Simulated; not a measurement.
The input, for the program:

```yaml
crystal:
  periodic: [false, false, false]
  atoms:
    - {symbol: Ru, position_ang: [0.000000, 0.000000, 1.561133]}
    - {symbol: C, position_ang: [0.000000, 0.000000, -0.198467]}
    - {symbol: O, position_ang: [0.000000, 0.000000, -1.362667]}
basis:
  gaussian: {orbitals: def2-TZVPP}
magnetization: {spin_polarized: false}
correlation: {method: ccsdtq, electrons: all}
output: {forces: true}
```

```sh
$ dft run in.yaml --threads 1 --pin off --events-out ev --progress --plain --max-ram 2393MiB
```

Problem. One thing in this input was set wrong on purpose, beside settings that are merely unusual. What is the gravest fault, and what does the program do?

Solution. Too large for memory. How the run ends: out of memory.
```
1449 factors; integrals over basis functions are off by at most 2.6e-7 eV
mean field evaluation 1: about -5623.6634 eV, gradient 4.6e1 eV
mean field evaluation 2: about -5623.6676 eV, gradient 4.6e1 eV
mean field evaluation 4: about -5627.1219 eV, gradient 9.4e0 eV
mean field evaluation 8: about -5627.3215 eV, gradient 5.3e-1 eV
mean field evaluation 16: about -5627.1168 eV, gradient 9.4e0 eV
mean field evaluation 32: about -5613.9810 eV, gradient 4.8e1 eV
mean field evaluation 64: about -5618.5275 eV, gradient 9.6e0 eV
mean field evaluation 96: about -5618.7188 eV, gradient 2.3e-6 eV
mean field evaluation 128: about -5619.1789 eV, gradient 4.3e0 eV
mean field evaluation 160: about -5617.9056 eV, gradient 1.7e1 eV
mean field evaluation 192: about -5627.5272 eV, gradient 1.1e0 eV
mean field evaluation 224: about -5617.8371 eV, gradient 2.0e1 eV
mean field evaluation 256: about -5620.8611 eV, gradient 1.8e-2 eV
mean field evaluation 288: about -5614.7875 eV, gradient 3.3e0 eV
mean field evaluation 320: about -5614.1884 eV, gradient 6.6e0 eV
mean field evaluation 352: about -5616.2176 eV, gradient 1.5e-3 eV
mean field evaluation 384: about -5620.8433 eV, gradient 2.2e-2 eV
mean field evaluation 416: about -5620.8387 eV, gradient 6.6e-1 eV
mean field evaluation 448: about -5620.8422 eV, gradient 7.4e-2 eV
mean field evaluation 480: about -5627.5366 eV, gradient 2.0e-2 eV
mean field evaluation 512: about -5624.7972 eV, gradient 3.8e-1 eV
mean field evaluation 544: about -5616.8254 eV, gradient 2.5e1 eV
mean field evaluation 576: about -5620.8423 eV, gradient 2.0e-3 eV
mean field evaluation 608: about -5621.5615 eV, gradient 1.5e-1 eV
mean field evaluation 640: about -5618.2340 eV, gradient 2.1e0 eV
mean field evaluation 672: about -5619.5022 eV, gradient 7.3e0 eV
mean field evaluation 704: about -5616.7163 eV, gradient 1.0e1 eV
mean field evaluation 736: about -5618.5099 eV, gradient 1.9e1 eV
mean field evaluation 768: about -5618.7187 eV, gradient 5.5e-2 eV
mean field -5627.53665097 eV, -206.8081574419 hartree, gradient 2.3e-6 eV, S^2 0.000000; 11 other end points of the search recorded, 0 dependent functions left out; unrestricted orbitals would lower it
mean field evaluation 800: about -5628.4953 eV, gradient 1.5e0 eV
determinant -5627.53665097 eV, -206.8081574419 hartree, with singles and doubles -5653.95961009 eV, -207.7791832795 hartree
determinant -5627.32347156 eV, -206.8003232430 hartree, with singles and doubles -5653.96550629 eV, -207.7793999607 hartree
determinant -5624.80201295 eV, -206.7076613481 hartree, with singles and doubles -5651.26307660 eV, -207.6800875013 hartree
determinant -5618.71880218 eV, -206.4841074756 hartree, with singles and doubles -5644.59590253 eV, -207.4350733734 hartree
determinant -5627.53665097 eV, -206.8081574419 hartree, with singles and doubles -5653.98131112 eV, -207.7799807776 hartree
determinant -5627.32347156 eV, -206.8003232430 hartree, with singles and doubles -5653.99975059 eV, -207.7806584154 hartree
reference -5627.32347156 eV, -206.8003232430 hartree; 15, 15 occupied and 103, 103 virtual orbitals, 1449 factors
Error: the run needs more than the 2.33 GiB of memory given, because the steps of its equations don't fit beside its arrays
refused for memory
```

Time and hardware: the CCSDTQ/def2-TZVPP run behind this (3 atoms in its input) lasted 78 s of wall time on one thread of Intel Xeon 6975P-C. The host was shared, and the program was a development build.
